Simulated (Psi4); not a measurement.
# CH2AlN (SMILES N#[C][AlH2]) at B2PLYP/4ZaPa-NR (density fitting, density fitting for correlation, sweep point 3)

What is the vertical singlet–triplet gap of CH2AlN at B2PLYP/4ZaPa-NR (density fitting, density fitting for correlation, sweep point 3)? The job is set up through a Python script.

The calculation is run with Psi4 1.11.

### Step 1. Starting point

CH2AlN: 5 atoms, total charge 0, spin state singlet. SMILES: `N#[C][AlH2]`. Geometry: relaxed at PBE0-D4/def2-TZVP.

Bond lengths: N1–C2 1.154 Å, C2–Al3 1.938 Å, Al3–H4 1.573 Å, Al3–H5 1.572 Å. Angles: N1–C2–Al3 180.0°, C2–Al3–H4 117.0°, C2–Al3–H5 117.0°, H4–Al3–H5 126.1°.

### Step 2. A single-point energy at B2PLYP/4ZaPa-NR (density fitting, density fitting for correlation, sweep point 3)

Input file ch2aln.py:

```python
import psi4

psi4.set_memory(1600000000)
psi4.set_num_threads(1)
psi4.set_output_file('run.log', False)

m = psi4.geometry("""
N      2.61216842    -2.54357136     2.63465616
C      1.34964240    -1.31902883     1.34510706
Al    -0.76949648     0.73699319    -0.82127497
H     -3.07968667    -0.61019257    -2.11687120
H     -0.01833034     3.59652676    -1.11985170
units bohr
symmetry c1
""")

options = {'basis': '4ZaPa-NR', 'puream': True, 'scf_type': 'df', 'dft_radial_points': 99, 'dft_spherical_points': 590, 'num_frozen_docc': 7}
psi4.set_options(options)

energy_value = psi4.energy("b2plyp", molecule=m)
print(f'total energy {energy_value:.8f} hartree = {energy_value * 27.211386:.5f} eV')
```

On the command line:

```sh
python ch2aln.py
```

run.log (excerpt; [...] marks lines left out):

```text
[...]
  Running in c1 symmetry.
[...]
  Nuclear repulsion =   69.014155664648129
[...]
  Multiplicity = 1
[...]
  Nalpha       = 14
  Nbeta        = 14
[...]
    Number of basis functions: 305
[...]
   @DF-RKS iter   1:  -336.09858213211402   -9.52633e-01   1.54202e-03 ADIIS/DIIS
[...]
   @DF-RKS iter   7:  -336.19635838381731   -4.00601e-07   3.28291e-07 DIIS
[...]
    Orbital Energies [Eh]
    ---------------------
    Doubly Occupied:
       1A    -57.102161     2A    -14.849937     3A    -10.630137
       4A     -4.488982     5A     -2.946998     6A     -2.941660
       7A     -2.940072     8A     -1.036663     9A     -0.594356
      10A     -0.473547    11A     -0.425016    12A     -0.415666
      13A     -0.407626    14A     -0.383410
[...]
  @DF-RKS Final Energy:  -336.19635838381731
   => Energetics <=
    Nuclear Repulsion Energy =             69.0141556646481291
    One-Electron Energy =                -600.2883300011769734
    Two-Electron Energy =                 210.2139877287740433
    DFT Exchange-Correlation Energy =     -15.1361717760624863
    Empirical Dispersion Energy =           0.0000000000000000
    VV10 Nonlocal Energy =                  0.0000000000000000
    Total Energy =                       -336.1963583838173122
[...]
 Multipole Moments:
 ------------------------------------------------------------------------------------
     Multipole            Electronic (a.u.)      Nuclear  (a.u.)        Total (a.u.)
 ------------------------------------------------------------------------------------
 L = 1.  Multiply by 2.5417464519 to convert [e a0] to [Debye]
 Dipole X            :          0.6182404           -1.4258200           -0.8075796
 Dipole Y            :         -0.5996638            1.3831863            0.7835225
 Dipole Z            :          0.6325390           -1.4576532           -0.8251142
 Magnitude           :                                                    1.3953157
[...]
```

The script printed:

```text
total energy -336.34413740 hartree = -9152.39015 eV
```

Wall time 26 s (1 thread of AMD EPYC 9R45 (Zen 5), shared host); peak memory 1.5 GiB.

### Step 3. The triplet at the same level

Input file job.py:

```python
import psi4

psi4.set_memory('1600 MB')
psi4.set_num_threads(1)
psi4.set_output_file('ch2aln.out', False)

geom = psi4.geometry("""
0 3
N      2.61216842    -2.54357136     2.63465616
C      1.34964240    -1.31902883     1.34510706
Al    -0.76949648     0.73699319    -0.82127497
H     -3.07968667    -0.61019257    -2.11687120
H     -0.01833034     3.59652676    -1.11985170
units bohr
symmetry c1
""")

psi4.set_options({
    'basis': '4ZaPa-NR',
    'reference': 'uks',
    'puream': True,
    'scf_type': 'df',
    'dft_radial_points': 99,
    'dft_spherical_points': 590,
    'num_frozen_docc': 7,
    'maxiter': 150,
})

energy_value, wavefunction = psi4.energy("b2plyp", return_wfn=True)
print(f'total energy {energy_value:.8f} hartree = {energy_value * 27.211386:.5f} eV')
for k, v in sorted(psi4.core.scalar_variables().items()):
    print(f'{k:45s} {v:18.10f}')
```

On the command line:

```sh
python job.py
```

ch2aln.out (excerpt; [...] marks lines left out):

```text
[...]
  Running in c1 symmetry.
[...]
  Nuclear repulsion =   69.014155664648129
[...]
  Multiplicity = 3
[...]
  Nalpha       = 15
  Nbeta        = 13
[...]
    Number of basis functions: 305
[...]
   @DF-UKS iter   1:  -335.67936648884063   -5.33418e-01   2.27820e-03 ADIIS/DIIS
[...]
   @DF-UKS iter  11:  -336.00490023544046   -5.43239e-07   6.35823e-07 DIIS
[...]
   @S^2 Observed:                2.039755968E+00
[...]
    Orbital Energies [Eh]
    ---------------------
    Alpha Occupied:
       1A    -57.104236     2A    -14.844629     3A    -10.629432
       4A     -4.493128     5A     -2.951815     6A     -2.950579
       7A     -2.944941     8A     -1.039404     9A     -0.618810
      10A     -0.526964    11A     -0.510977    12A     -0.435941
      13A     -0.412679    14A     -0.407533    15A     -0.196812
    Alpha Virtual:
      16A     -0.008979    17A     -0.001298    18A      0.009812
      19A      0.012509    20A      0.019451    21A      0.025439
      22A      0.043939    23A      0.045024    24A      0.045075
      25A      0.054376    26A      0.057795    27A      0.060998
[...]
  @DF-UKS Final Energy:  -336.00490023544046
   => Energetics <=
    Nuclear Repulsion Energy =             69.0141556646481291
    One-Electron Energy =                -600.0057472674775454
    Two-Electron Energy =                 210.0790726953600540
    DFT Exchange-Correlation Energy =     -15.0923813279711112
    Empirical Dispersion Energy =           0.0000000000000000
    VV10 Nonlocal Energy =                  0.0000000000000000
    Total Energy =                       -336.0049002354404593
[...]
 Multipole Moments:
 ------------------------------------------------------------------------------------
     Multipole            Electronic (a.u.)      Nuclear  (a.u.)        Total (a.u.)
 ------------------------------------------------------------------------------------
 L = 1.  Multiply by 2.5417464519 to convert [e a0] to [Debye]
 Dipole X            :          0.3102992           -1.4258200           -1.1155209
 Dipole Y            :         -0.3013143            1.3831863            1.0818720
 Dipole Z            :          0.3174542           -1.4576532           -1.1401990
 Magnitude           :                                                    1.9274043
[...]
```

Standard output:

```text
total energy -336.15342518 hartree = -9147.20061 eV
B2PLYP DOUBLE-HYBRID CORRECTION ENERGY             -0.1485249473
B2PLYP TOTAL ENERGY                              -336.1534251827
CURRENT ENERGY                                   -336.1534251827
CURRENT REFERENCE ENERGY                         -336.0049002354
DD SOLVATION ENERGY                                 0.0000000000
DFT FUNCTIONAL TOTAL ENERGY                      -336.0049002354
DFT TOTAL ENERGY                                 -336.1534251827
DFT VV10 ENERGY                                     0.0000000000
DFT XC ENERGY                                     -15.0923813280
DOUBLE-HYBRID CORRECTION ENERGY                    -0.1485249473
GRID ELECTRONS ALPHA                               14.9999984735
GRID ELECTRONS BETA                                12.9999989856
GRID ELECTRONS TOTAL                               27.9999974591
NUCLEAR REPULSION ENERGY                           69.0141556646
ONE-ELECTRON ENERGY                              -600.0057472675
PCM POLARIZATION ENERGY                             0.0000000000
PE ENERGY                                           0.0000000000
SCF ITERATION ENERGY                             -336.0049002354
SCF ITERATIONS                                     11.0000000000
SCF TOTAL ENERGY                                 -336.0049002354
TWO-ELECTRON ENERGY                               210.0790726954
XC GRID RADIAL POINTS                              99.0000000000
XC GRID SPHERICAL POINTS                          590.0000000000
XC GRID TOTAL POINTS                           284217.0000000000
```

Wall time 60 s (1 thread of AMD EPYC 9R45 (Zen 5), shared host); peak memory 1.5 GiB.

### Step 4. Results

At B2PLYP/4ZaPa-NR (density fitting, density fitting for correlation, sweep point 3), 7 core orbitals frozen:

| quantity | value |
| --- | --- |
| singlet: total energy | -336.34414 Eh |
| singlet: HOMO energy (SCF part's orbitals) | -10.43 eV |
| singlet: LUMO energy (SCF part's orbitals) | -1.55 eV |
| singlet: HOMO–LUMO gap (SCF part's orbitals) | 8.88 eV |
| triplet: total energy | -336.15343 Eh |
| triplet: HOMO energy (SCF part's orbitals) (highest over α and β) | -5.36 eV |
| triplet: ⟨S²⟩ | 2.040 |
| vertical energy of the triplet above the singlet | 5.190 eV |

**Reading.** At this shape the triplet lies 5.19 eV (501 kJ/mol) above the singlet.
